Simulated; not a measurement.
C2H3O2 (SMILES [CH2-]OC=O), charge -1, singlet, at the geometry of the source list (a gas-phase anion, which may not be bound at this level); the program with MP2/cc-pVQZ.

The program was given this input:
Input:
```yaml
crystal:
  periodic: [false, false, false]
  atoms:
    - {symbol: C, position_ang: [-1.05528800, -0.06733800, 0.00000000]}
    - {symbol: O, position_ang: [-0.83509800, -1.26168100, 0.00000000]}
    - {symbol: O, position_ang: [-0.12407900, 0.90336900, 0.00000000]}
    - {symbol: H, position_ang: [-2.05243900, 0.39112600, 0.00000000]}
    - {symbol: C, position_ang: [1.23282000, 0.41381500, 0.00000000]}
    - {symbol: H, position_ang: [1.41704200, -0.18964400, 0.88939700]}
    - {symbol: H, position_ang: [1.41704200, -0.18964400, -0.88939700]}
basis:
  gaussian:
    orbitals: cc-pVQZ
total_charge: -1
magnetization: {spin_polarized: false}
correlation: {method: mp2}
```

The log (banner, timings and long lists left out):

```
Functional definition: HF
1862 factors; integrals over basis functions are off by at most 1.1e-3 eV
mean field evaluation 1: about -6179.1467 eV, gradient 3.8e1 eV
mean field evaluation 2: about -6179.1480 eV, gradient 3.8e1 eV
mean field evaluation 4: about -6182.5915 eV, gradient 5.2e0 eV
mean field evaluation 8: about -6182.6745 eV, gradient 5.2e-1 eV
mean field evaluation 16: about -6182.6774 eV, gradient 1.7e-6 eV
mean field -6182.67744509 eV, -227.2092053379 hartree, gradient 1.7e-6 eV, S^2 0.000000; 0 other end points of the search recorded, 0 dependent functions left out
4 core orbitals not correlated
reference -6182.67744509 eV, -227.2092053379 hartree; 12, 12 occupied and 294, 294 virtual orbitals, 1862 factors
second order -23.80075757 eV of doubles, -0.00000000 eV of singles
Total energy: -6206.47820266 eV, -228.0838670458 hartree
```
